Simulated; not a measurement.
## Nudged elastic band run: H$_{7}$OSi$_{2}$

Input file:

```yaml
crystal:
  periodic: [false, false, false]
  atoms:
    - { symbol: Si, position_ang: [0.032431, 0.042229, -0.263409] }
    - { symbol: H, position_ang: [0.458038, 0.53117, 1.061489] }
    - { symbol: H, position_ang: [1.22763, -0.230517, -1.08084] }
    - { symbol: H, position_ang: [-0.77469, 1.085146, -0.921337] }
    - { symbol: O, position_ang: [-0.843825, -1.319449, -0.103879] }
    - { symbol: Si, position_ang: [-1.778806, -2.577034, 0.331407] }
    - { symbol: H, position_ang: [-1.678738, -2.807628, 1.784566] }
    - { symbol: H, position_ang: [-3.185955, -2.302869, -0.011675] }
    - { symbol: H, position_ang: [-1.3395, -3.791273, -0.377514] }
    - { symbol: H, position_ang: [0.322015, 0.534924, 4.855992] }
magnetization:
  spin_polarized: true
  initial_magnetization: 1
basis:
  gaussian: { orbitals: "6-31G*" }
hamiltonian:
  xc: hf
neb:
  order_check: false
  images: 5
  f_tol: 0.05
  max_iterations: 60
  max_displacement: 0.02
  optimiser: fire
  final_atoms:
    - { symbol: Si, position_ang: [0.07663334, -0.04861291, -0.98297435] }
    - { symbol: H, position_ang: [0.29715025, 0.15351677, 3.85015847] }
    - { symbol: H, position_ang: [1.01245501, -0.34068694, -2.08717584] }
    - { symbol: H, position_ang: [-0.90322706, 0.97135843, -1.41574579] }
    - { symbol: O, position_ang: [-0.69005431, -1.42321758, -0.54793507] }
    - { symbol: Si, position_ang: [-1.62980265, -2.4378199, 0.31505291] }
    - { symbol: H, position_ang: [-1.19634927, -2.46166979, 1.7247244] }
    - { symbol: H, position_ang: [-3.03689307, -2.00040053, 0.26011017] }
    - { symbol: H, position_ang: [-1.52263869, -3.7946433, -0.24613661] }
    - { symbol: H, position_ang: [0.03132646, 0.54687477, 4.4047217] }
  initial_path:
    images:
      - { positions_ang: [[0.032431, 0.042229, -0.263409], [0.458038, 0.53117, 1.061489], [1.22763, -0.230517, -1.08084], [-0.77469, 1.085146, -0.921337], [-0.843825, -1.319449, -0.103879], [-1.778806, -2.577034, 0.331407], [-1.678738, -2.807628, 1.784566], [-3.185955, -2.302869, -0.011675], [-1.3395, -3.791273, -0.377514], [0.322015, 0.534924, 4.855992]] }
      - { positions_ang: [[0.01935189, 0.02695329, -0.18121379], [0.3075814, 0.35865349, 1.27200495], [1.2737919, -0.15543424, -0.89184853], [-0.7501932, 1.11717451, -0.78406546], [-0.82893909, -1.34026976, -0.25463434], [-1.74277692, -2.53011483, 0.36064439], [-1.53599329, -2.63021571, 1.79237782], [-3.15589044, -2.24866511, 0.09393609], [-1.36775321, -3.79776099, -0.2540486], [0.21942096, 0.36437835, 4.12164746]] }
      - { positions_ang: [[0.00627277, 0.01167757, -0.09901857], [0.15712481, 0.18613697, 1.48252091], [1.3199538, -0.08035149, -0.70285706], [-0.72569639, 1.14920302, -0.64679393], [-0.81405319, -1.36109053, -0.40538968], [-1.70674783, -2.48319565, 0.38988178], [-1.39324858, -2.45280342, 1.80018965], [-3.12582588, -2.19446121, 0.19954718], [-1.39600641, -3.80424897, -0.13058319], [0.11682691, 0.1938327, 3.38730292]] }
      - { positions_ang: [[-0.00680634, -0.00359814, -0.01682336], [0.00666821, 0.01362046, 1.69303686], [1.36611569, -0.00526873, -0.51386559], [-0.70119959, 1.18123154, -0.50952239], [-0.79916728, -1.38191129, -0.55614503], [-1.67071875, -2.43627648, 0.41911918], [-1.25050387, -2.27539113, 1.80800147], [-3.09576132, -2.14025732, 0.30515826], [-1.42425962, -3.81073696, -0.00711779], [0.01423287, 0.02328705, 2.65295838]] }
      - { positions_ang: [[0.02100689, -0.01860306, -0.33887369], [0.10349556, 0.06025256, 2.41207739], [1.2482288, -0.1170748, -1.03830234], [-0.76854208, 1.11127383, -0.81159686], [-0.76279629, -1.39568005, -0.55340837], [-1.65708005, -2.43679095, 0.38443042], [-1.23245234, -2.33748402, 1.78024245], [-3.07613857, -2.09363839, 0.29014223], [-1.45705264, -3.80537241, -0.08679073], [0.01993073, 0.19781629, 3.23687949]] }
      - { positions_ang: [[0.04882012, -0.03360799, -0.66092402], [0.2003229, 0.10688467, 3.13111793], [1.1303419, -0.22888087, -1.56273909], [-0.83588457, 1.04131613, -1.11367133], [-0.7264253, -1.40944882, -0.55067172], [-1.64344135, -2.43730543, 0.34974167], [-1.21440081, -2.3995769, 1.75248342], [-3.05651582, -2.04701946, 0.2751262], [-1.48984567, -3.80000786, -0.16646367], [0.02562859, 0.37234553, 3.82080059]] }
      - { positions_ang: [[0.07663334, -0.04861291, -0.98297435], [0.29715025, 0.15351677, 3.85015847], [1.01245501, -0.34068694, -2.08717584], [-0.90322706, 0.97135843, -1.41574579], [-0.69005431, -1.42321758, -0.54793507], [-1.62980265, -2.4378199, 0.31505291], [-1.19634927, -2.46166979, 1.7247244], [-3.03689307, -2.00040053, 0.26011017], [-1.52263869, -3.7946433, -0.24613661], [0.03132646, 0.54687477, 4.4047217]] }
```

Run as:

```bash
$ dft run input.yaml --threads 1 --pin off --max-ram 2048MiB --backend cpu --events-out ev --progress --plain --runs-dir out
```

Output, in part (warnings, iteration lines, the closing report on the highest movable image, with atoms numbered from 0):

```
NEB end point (image 0): max|allowed force component| = 2.770e-2 eV/Å (the criterion of neb.relax_end_points is 1.000e-2)
NEB end point (image 6): max|allowed force component| = 8.524e-3 eV/Å (the criterion of neb.relax_end_points is 1.000e-2)
NEB iter   1: max|band force component| = 3.113e0 eV/Å  barrier→ = 0.9704 eV  barrier← = 1.1089 eV  Δτ_max = 0.0200 Å  (259 SCF iters)
NEB iter   2: max|band force component| = 2.313e0 eV/Å  barrier→ = 0.9411 eV  barrier← = 1.0796 eV  Δτ_max = 0.0200 Å  (151 SCF iters)
NEB iter   3: max|band force component| = 1.281e0 eV/Å  barrier→ = 0.9214 eV  barrier← = 1.0599 eV  Δτ_max = 0.0189 Å  (142 SCF iters)
NEB iter   4: max|band force component| = 1.080e0 eV/Å  barrier→ = 0.9027 eV  barrier← = 1.0412 eV  Δτ_max = 0.0200 Å  (147 SCF iters)
NEB iter   5: max|band force component| = 1.001e0 eV/Å  barrier→ = 0.8811 eV  barrier← = 1.0196 eV  Δτ_max = 0.0145 Å  (140 SCF iters)
NEB iter   6: max|band force component| = 9.589e-1 eV/Å  barrier→ = 0.8612 eV  barrier← = 0.9997 eV  Δτ_max = 0.0200 Å  (130 SCF iters)
NEB iter   7: max|band force component| = 8.960e-1 eV/Å  barrier→ = 0.8314 eV  barrier← = 0.9699 eV  Δτ_max = 0.0131 Å  (139 SCF iters)
NEB iter   8: max|band force component| = 8.583e-1 eV/Å  barrier→ = 0.8102 eV  barrier← = 0.9487 eV  Δτ_max = 0.0200 Å  (125 SCF iters)
NEB iter   9: max|band force component| = 7.957e-1 eV/Å  barrier→ = 0.7776 eV  barrier← = 0.9161 eV  Δτ_max = 0.0117 Å  (136 SCF iters)
NEB iter  10: max|band force component| = 7.651e-1 eV/Å  barrier→ = 0.7583 eV  barrier← = 0.8968 eV  Δτ_max = 0.0200 Å  (129 SCF iters)
NEB iter  11: max|band force component| = 7.070e-1 eV/Å  barrier→ = 0.7263 eV  barrier← = 0.8648 eV  Δτ_max = 0.0104 Å  (127 SCF iters)
NEB iter  12: max|band force component| = 6.820e-1 eV/Å  barrier→ = 0.7091 eV  barrier← = 0.8476 eV  Δτ_max = 0.0200 Å  (122 SCF iters)
NEB iter  13: max|band force component| = 6.279e-1 eV/Å  barrier→ = 0.6766 eV  barrier← = 0.8151 eV  Δτ_max = 0.0092 Å  (124 SCF iters)
NEB iter  14: max|band force component| = 6.059e-1 eV/Å  barrier→ = 0.6609 eV  barrier← = 0.7994 eV  Δτ_max = 0.0183 Å  (124 SCF iters)
NEB iter  15: max|band force component| = 5.986e-1 eV/Å  barrier→ = 0.6302 eV  barrier← = 0.7687 eV  Δτ_max = 0.0200 Å  (123 SCF iters)
NEB iter  16: max|band force component| = 5.103e-1 eV/Å  barrier→ = 0.5973 eV  barrier← = 0.7358 eV  Δτ_max = 0.0076 Å  (126 SCF iters)
NEB iter  17: max|band force component| = 7.074e-1 eV/Å  barrier→ = 0.5842 eV  barrier← = 0.7227 eV  CI = image 3  Δτ_max = 0.0175 Å  (120 SCF iters)
NEB iter  18: max|band force component| = 9.986e-1 eV/Å  barrier→ = 0.5786 eV  barrier← = 0.7171 eV  CI = image 3  Δτ_max = 0.0200 Å  (123 SCF iters)
NEB iter  19: max|band force component| = 1.530e0 eV/Å  barrier→ = 0.6093 eV  barrier← = 0.7478 eV  CI = image 3  Δτ_max = 0.0200 Å  (131 SCF iters)
NEB iter  20: max|band force component| = 1.635e0 eV/Å  barrier→ = 0.6461 eV  barrier← = 0.7846 eV  CI = image 3  Δτ_max = 0.0200 Å  (117 SCF iters)
NEB iter  21: max|band force component| = 1.654e0 eV/Å  barrier→ = 0.6822 eV  barrier← = 0.8207 eV  CI = image 3  Δτ_max = 0.0200 Å  (116 SCF iters)
NEB iter  22: max|band force component| = 1.609e0 eV/Å  barrier→ = 0.7164 eV  barrier← = 0.8549 eV  CI = image 3  Δτ_max = 0.0200 Å  (117 SCF iters)
NEB iter  23: max|band force component| = 1.514e0 eV/Å  barrier→ = 0.7480 eV  barrier← = 0.8865 eV  CI = image 3  Δτ_max = 0.0200 Å  (114 SCF iters)
NEB iter  24: max|band force component| = 1.377e0 eV/Å  barrier→ = 0.7761 eV  barrier← = 0.9146 eV  CI = image 3  Δτ_max = 0.0200 Å  (115 SCF iters)
NEB iter  25: max|band force component| = 1.206e0 eV/Å  barrier→ = 0.8004 eV  barrier← = 0.9389 eV  CI = image 3  Δτ_max = 0.0179 Å  (116 SCF iters)
NEB iter  26: max|band force component| = 1.029e0 eV/Å  barrier→ = 0.8185 eV  barrier← = 0.9570 eV  CI = image 3  Δτ_max = 0.0200 Å  (116 SCF iters)
NEB iter  27: max|band force component| = 8.102e-1 eV/Å  barrier→ = 0.8346 eV  barrier← = 0.9731 eV  CI = image 3  Δτ_max = 0.0119 Å  (117 SCF iters)
NEB iter  28: max|band force component| = 6.684e-1 eV/Å  barrier→ = 0.8417 eV  barrier← = 0.9802 eV  CI = image 3  Δτ_max = 0.0200 Å  (117 SCF iters)
NEB iter  29: max|band force component| = 4.215e-1 eV/Å  barrier→ = 0.8497 eV  barrier← = 0.9882 eV  CI = image 3  Δτ_max = 0.0062 Å  (118 SCF iters)
NEB iter  30: max|band force component| = 3.382e-1 eV/Å  barrier→ = 0.8508 eV  barrier← = 0.9893 eV  CI = image 3  Δτ_max = 0.0111 Å  (115 SCF iters)
NEB iter  31: max|band force component| = 2.033e-1 eV/Å  barrier→ = 0.8513 eV  barrier← = 0.9898 eV  CI = image 3  Δτ_max = 0.0134 Å  (116 SCF iters)
NEB iter  32: max|band force component| = 1.550e-1 eV/Å  barrier→ = 0.8493 eV  barrier← = 0.9878 eV  CI = image 3  Δτ_max = 0.0124 Å  (125 SCF iters)
NEB iter  33: max|band force component| = 1.937e-1 eV/Å  barrier→ = 0.8444 eV  barrier← = 0.9829 eV  CI = image 3  Δτ_max = 0.0028 Å  (126 SCF iters)
NEB iter  34: max|band force component| = 1.795e-1 eV/Å  barrier→ = 0.8437 eV  barrier← = 0.9822 eV  CI = image 3  Δτ_max = 0.0055 Å  (112 SCF iters)
NEB iter  35: max|band force component| = 1.507e-1 eV/Å  barrier→ = 0.8425 eV  barrier← = 0.9810 eV  CI = image 3  Δτ_max = 0.0077 Å  (118 SCF iters)
NEB iter  36: max|band force component| = 1.078e-1 eV/Å  barrier→ = 0.8408 eV  barrier← = 0.9793 eV  CI = image 3  Δτ_max = 0.0092 Å  (121 SCF iters)
NEB iter  37: max|band force component| = 8.488e-2 eV/Å  barrier→ = 0.8386 eV  barrier← = 0.9771 eV  CI = image 3  Δτ_max = 0.0096 Å  (124 SCF iters)
NEB iter  38: max|band force component| = 9.472e-2 eV/Å  barrier→ = 0.8360 eV  barrier← = 0.9745 eV  CI = image 3  Δτ_max = 0.0018 Å  (125 SCF iters)
NEB iter  39: max|band force component| = 9.277e-2 eV/Å  barrier→ = 0.8356 eV  barrier← = 0.9741 eV  CI = image 3  Δτ_max = 0.0035 Å  (110 SCF iters)
NEB iter  40: max|band force component| = 8.908e-2 eV/Å  barrier→ = 0.8348 eV  barrier← = 0.9733 eV  CI = image 3  Δτ_max = 0.0051 Å  (117 SCF iters)
NEB iter  41: max|band force component| = 8.415e-2 eV/Å  barrier→ = 0.8336 eV  barrier← = 0.9721 eV  CI = image 3  Δτ_max = 0.0066 Å  (118 SCF iters)
NEB iter  42: max|band force component| = 7.874e-2 eV/Å  barrier→ = 0.8320 eV  barrier← = 0.9705 eV  CI = image 3  Δτ_max = 0.0080 Å  (119 SCF iters)
NEB iter  43: max|band force component| = 7.372e-2 eV/Å  barrier→ = 0.8301 eV  barrier← = 0.9686 eV  CI = image 3  Δτ_max = 0.0092 Å  (127 SCF iters)
NEB iter  44: max|band force component| = 6.980e-2 eV/Å  barrier→ = 0.8279 eV  barrier← = 0.9664 eV  CI = image 3  Δτ_max = 0.0115 Å  (126 SCF iters)
NEB iter  45: max|band force component| = 6.688e-2 eV/Å  barrier→ = 0.8252 eV  barrier← = 0.9637 eV  CI = image 3  Δτ_max = 0.0142 Å  (125 SCF iters)
NEB iter  46: max|band force component| = 6.456e-2 eV/Å  barrier→ = 0.8221 eV  barrier← = 0.9606 eV  CI = image 3  Δτ_max = 0.0174 Å  (129 SCF iters)
NEB iter  47: max|band force component| = 6.159e-2 eV/Å  barrier→ = 0.8185 eV  barrier← = 0.9570 eV  CI = image 3  Δτ_max = 0.0200 Å  (130 SCF iters)
NEB iter  48: max|band force component| = 5.669e-2 eV/Å  barrier→ = 0.8148 eV  barrier← = 0.9533 eV  CI = image 3  Δτ_max = 0.0021 Å  (129 SCF iters)
NEB iter  49: max|band force component| = 5.494e-2 eV/Å  barrier→ = 0.8144 eV  barrier← = 0.9529 eV  CI = image 3  Δτ_max = 0.0041 Å  (107 SCF iters)
NEB iter  50: max|band force component| = 5.187e-2 eV/Å  barrier→ = 0.8137 eV  barrier← = 0.9522 eV  CI = image 3  Δτ_max = 0.0060 Å  (115 SCF iters)
NEB iter  51: max|band force component| = 4.877e-2 eV/Å  barrier→ = 0.8126 eV  barrier← = 0.9511 eV  CI = image 3  Δτ_max = 0.0000 Å  (310 SCF iters)
Total energy: -17870.46292036 eV, -656.7273992886 hartree
Atom 0 at     0.014415     0.038078    -0.018655 Å, force     0.008364     0.005337     0.006856 eV/Å
Atom 1 at     0.103096     0.159188     1.711285 Å, force     0.019206     0.027809     0.009545 eV/Å
Atom 2 at     1.373210    -0.042975    -0.583693 Å, force    -0.002741    -0.011006    -0.019022 eV/Å
Atom 3 at    -0.690371     1.206228    -0.580008 Å, force     0.002046    -0.001534    -0.001421 eV/Å
Atom 4 at    -0.816227    -1.337660    -0.331516 Å, force    -0.002979     0.006004     0.035168 eV/Å
Atom 5 at    -1.712069    -2.488010     0.421232 Å, force    -0.008127    -0.013031    -0.001567 eV/Å
Atom 6 at    -1.408122    -2.472998     1.863948 Å, force    -0.030662    -0.048404     0.006101 eV/Å
Atom 7 at    -3.146657    -2.214234     0.231025 Å, force    -0.009362    -0.011569    -0.015043 eV/Å
Atom 8 at    -1.386316    -3.809709    -0.134714 Å, force     0.002642    -0.002371    -0.028672 eV/Å
Atom 9 at     0.107642     0.126790     2.695896 Å, force     0.021612     0.048766     0.008056 eV/Å
Dipole moment:    -0.016664     0.007364    -0.031330 e Å
```

The forces met the threshold. The order of the point at the top wasn't checked.

Final band (atoms are numbered from 1 in the order of the input):

| image | path coordinate (Å) | energy (kcal/mol) | Si1–H2 (Å) | H2–H10 (Å) |
| --- | --- | --- | --- | --- |
| 0 | 0.00 | 0.0 | 1.47 | 3.80 |
| 1 | 0.87 | 0.2 | 1.47 | 2.93 |
| 2 | 1.75 | 2.1 | 1.47 | 2.11 |
| 3 | 2.62 | 18.7 | 1.74 | 0.99 |
| 4 | 3.79 | -0.5 | 2.84 | 0.73 |
| 5 | 4.96 | -3.0 | 3.82 | 0.73 |
| 6 | 6.13 | -3.2 | 4.84 | 0.73 |

Time of the run: 4 min on 1 thread of Arm Neoverse V2 (shared host), peak memory 0.15 GiB.
